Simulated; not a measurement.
The structure below was handed to an optimiser as a first guess. BF3, multiplicity 1.

```xyz
4

B     -0.0353     0.0124     0.0043
F     -1.0901    -0.6766    -0.0067
F      0.0176     1.1967    -0.4935
F      1.1078    -0.5325     0.4959
```
Charge 0, spin multiplicity 1.

What does the optimisation end at, by PBE0/def2-TZVP, unrestricted?

After 4 energy evaluations the energy has fallen by 2.85 kcal/mol and the intended bonds are there, in a shape that is trigonal planar. The end point (D3h): minimum.

Final geometry:
```xyz
4

B      0.0000     0.0000     0.0000
F     -1.1153    -0.6894     0.0018
F      0.0191     1.2147    -0.4933
F      1.0962    -0.5253     0.4915
```

No other multiplicity that converged ends lower. At the end point <S²> = 0.00. Bonds are judged by distance (1.2 times the sum of covalent radii, 1.32 for bridging hydrogen, 1.5 where pieces are held stiffly; atoms across a flat four-ring of two O, N, S or halogen bridges, and doubly bridged s-block atoms, are not joined).
